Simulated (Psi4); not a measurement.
# UMP2/aug-cc-pVDZ run of C2F3 (trifluorovinyl radical)

What is the vertical ionisation energy of C2F3 (trifluorovinyl radical) at UMP2/aug-cc-pVDZ? The job is set up through a Python script.

The results are computed with Psi4 1.11.

1 further run of the same task is left out (set aside as unsound or not needed).

## 1. Starting point

C2F3 has 5 atoms, charge 0, and is taken as a doublet. As SMILES, `F[C]=C(F)F`. The coordinates come from a PBE0-D4/def2-TZVP relaxation.

Bond lengths: F1–C2 1.297 Å, C2–C3 1.311 Å, C3–F4 1.317 Å, C3–F5 1.311 Å. Angles: F1–C2–C3 129.8°, C2–C3–F4 124.9°, C2–C3–F5 123.2°, F4–C3–F5 111.9°.

## 2. The energy at UMP2/aug-cc-pVDZ

Input file c2f3.py:

```python
import psi4

psi4.set_memory('2200 MB')
psi4.set_num_threads(1)
psi4.core.set_output_file('output.dat', False)

molecule = psi4.geometry("""
0 2
F      1.09173258    -1.95297526     2.85552735
C      0.95797776     0.07339696     1.48479561
C     -0.23905035     0.46838752    -0.64855401
F     -1.60365938    -1.22921015    -1.85319772
F     -0.20700060     2.64040093    -1.83855234
units bohr
symmetry c1
""")

psi4.set_options({
    'basis': 'aug-cc-pVDZ',
    'reference': 'uhf',
    'puream': True,
    'e_convergence': 1e-09,
    'd_convergence': 1e-08,
    'scf_type': 'pk',
    'num_frozen_docc': 5,
    'mp2_type': 'conv',
    'maxiter': 100,
})

energy_value = psi4.energy("mp2", molecule=molecule)
print(f'mp2 energy: {energy_value:.10f} Eh')
```

Command:

```console
$ python c2f3.py
```

output.dat:

```text
[...]
  Running in c1 symmetry.
[...]
  Nuclear repulsion =  163.403943947903571
[...]
  Multiplicity = 2
[...]
  Nalpha       = 20
  Nbeta        = 19
[...]
    Number of basis functions: 115
[...]
   @UHF iter   1:  -373.89382262543359   -6.16001e-01   3.14029e-03 DIIS/ADIIS
[...]
   @UHF iter  18:  -373.96909229624578   -1.76215e-12   6.57960e-09 DIIS
[...]
   @S^2 Observed:                9.372181139E-01
[...]
    Orbital Energies [Eh]
    ---------------------
    Alpha Occupied:
       1A    -26.385206     2A    -26.375135     3A    -26.374490
       4A    -11.439163     5A    -11.390525     6A     -1.725437
       7A     -1.708199     8A     -1.662630     9A     -1.109122
      10A     -0.910807    11A     -0.844391    12A     -0.830221
      13A     -0.783087    14A     -0.758986    15A     -0.751986
      16A     -0.708664    17A     -0.697596    18A     -0.682080
      19A     -0.515590    20A     -0.432171
    Alpha Virtual:
      21A      0.065627    22A      0.074089    23A      0.090458
      24A      0.098445    25A      0.119806    26A      0.124576
[...]
  @UHF Final Energy:  -373.96909229624578
   => Energetics <=
    Nuclear Repulsion Energy =            163.4039439479035707
    One-Electron Energy =                -843.3064652558035732
    Two-Electron Energy =                 305.9334290116541979
    Total Energy =                       -373.9690922962457762
  UHF NO Occupations:
  HONO-2 :   18  A 1.9976723
  HONO-1 :   19  A 1.9064282
[...]
 Multipole Moments:
 ------------------------------------------------------------------------------------
     Multipole            Electronic (a.u.)      Nuclear  (a.u.)        Total (a.u.)
 ------------------------------------------------------------------------------------
 L = 1.  Multiply by 2.5417464519 to convert [e a0] to [Debye]
 Dipole X            :         -0.1284255            0.2658599            0.1374344
 Dipole Y            :         -0.0863297            0.2003523            0.1140226
 Dipole Z            :         -0.1553591            0.3092400            0.1538810
 Magnitude           :                                                    0.2357302
[...]
	SCS-MP2 Total Energy (a.u.)        :  -374.75530609046183
	SOS-MP2 Total Energy (a.u.)        :  -374.73810560174820
	SCSN-MP2 Total Energy (a.u.)       :  -374.37224858842723
[...]
	SOS-PI-MP2 Total Energy (a.u.)     :  -374.79726047140224
[...]
	MP2 Total Energy (a.u.)            :  -374.78970706788920
[...]
```

On the terminal:

```text
mp2 energy: -374.7897070679 Eh
```

Run time: 12 s. Hardware: 1 thread of Intel Xeon 6975P-C (Granite Rapids), shared host; peak memory 0.92 GiB.

## 3. The singlet cation, same level

Input file run.py:

```python
import psi4

psi4.set_memory('2200 MB')
psi4.set_num_threads(1)
psi4.core.set_output_file('c2f3.out', False)

molecule = psi4.geometry("""
1 1
F
C 1 1.296536
C 2 1.311257 1 129.78232
F 3 1.317126 2 124.94673 1 0.00555
F 3 1.31069 2 123.17343 1 -179.9956
symmetry c1
no_reorient
no_com
""")

psi4.set_options({
    'basis': 'aug-cc-pVDZ',
    'puream': True,
    'e_convergence': 1e-09,
    'd_convergence': 1e-08,
    'scf_type': 'pk',
    'num_frozen_docc': 5,
    'mp2_type': 'conv',
})

E = psi4.energy('mp2')
print('E =', round(E, 9))
```

Command:

```console
$ python run.py
```

c2f3.out:

```text
[...]
  Running in c1 symmetry.
[...]
  Nuclear repulsion =  163.403984333846466
[...]
  Multiplicity = 1
[...]
  Nalpha       = 19
  Nbeta        = 19
[...]
    Number of basis functions: 115
[...]
   @RHF iter   1:  -373.40186756320225   -1.24044e-01   4.18908e-03 ADIIS/DIIS
[...]
   @RHF iter  19:  -373.52533311956313   -2.10093e-10   4.85048e-09 DIIS
[...]
    Orbital Energies [Eh]
    ---------------------
    Doubly Occupied:
       1A    -26.730628     2A    -26.657580     3A    -26.639237
       4A    -11.799400     5A    -11.787566     6A     -2.022315
       7A     -1.991672     8A     -1.926476     9A     -1.414381
      10A     -1.185129    11A     -1.132667    12A     -1.083914
      13A     -1.083709    14A     -1.035515    15A     -1.029544
      16A     -0.967396    17A     -0.959601    18A     -0.939992
      19A     -0.735424
[...]
  @RHF Final Energy:  -373.52533311956313
   => Energetics <=
    Nuclear Repulsion Energy =            163.4039843338464664
    One-Electron Energy =                -831.6143441911029868
    Two-Electron Energy =                 294.6850267376934198
    Total Energy =                       -373.5253331195631290
[...]
 Multipole Moments:
 ------------------------------------------------------------------------------------
     Multipole            Electronic (a.u.)      Nuclear  (a.u.)        Total (a.u.)
 ------------------------------------------------------------------------------------
 L = 1.  Multiply by 2.5417464519 to convert [e a0] to [Debye]
 Dipole X            :         -0.0004069           -0.0000057           -0.0004126
 Dipole Y            :          0.8222852            0.4538456            1.2761307
 Dipole Z            :         -0.3720805           -0.0218181           -0.3938986
 Magnitude           :                                                    1.3355396
[...]
	SCS-MP2 Total Energy (a.u.)        :  -374.33649668880003
	SOS-MP2 Total Energy (a.u.)        :  -374.26008432478170
	SCSN-MP2 Total Energy (a.u.)       :  -373.92879040158016
[...]
	SOS-PI-MP2 Total Energy (a.u.)     :  -374.38254285898483
[...]
	MP2 Total Energy (a.u.)            :  -374.36686288263377
[...]
```

The script printed:

```text
E = -374.366862883
```

Wall time 9.3 s (1 thread of Intel Xeon 6975P-C (Granite Rapids), shared host); peak memory 0.91 GiB.

## 4. Outcome

Level: UMP2/aug-cc-pVDZ, 5 core orbitals frozen.

| quantity | value |
| --- | --- |
| doublet C2F3: total energy | -374.78971 Eh |
| doublet C2F3: HOMO energy (Hartree–Fock orbitals) (highest over α and β) | -11.12 eV |
| doublet C2F3: LUMO energy (Hartree–Fock orbitals) (lowest over α and β) | 0.93 eV |
| doublet C2F3: correlation energy (5 core orbitals frozen) | -820.6 mEh |
| doublet C2F3: ⟨S²⟩ of the reference determinant | 0.937 |
| singlet cation: total energy | -374.36686 Eh |
| singlet cation: HOMO energy (Hartree–Fock orbitals) | -20.01 eV |
| singlet cation: LUMO energy (Hartree–Fock orbitals) | -9.92 eV |
| singlet cation: HOMO–LUMO gap (Hartree–Fock orbitals) | 10.10 eV |
| singlet cation: correlation energy (5 core orbitals frozen) | -841.5 mEh |
| vertical ionisation energy (to the singlet cation) | 11.506 eV |

In words: Removing an electron at fixed nuclei costs 11.51 eV (1110 kJ/mol). Only the singlet of the ionised species was computed; a triplet could lie lower. ⟨S²⟩ (doublet C2F3) is 0.94 where a pure doublet has 0.75: the reference is spin-contaminated.
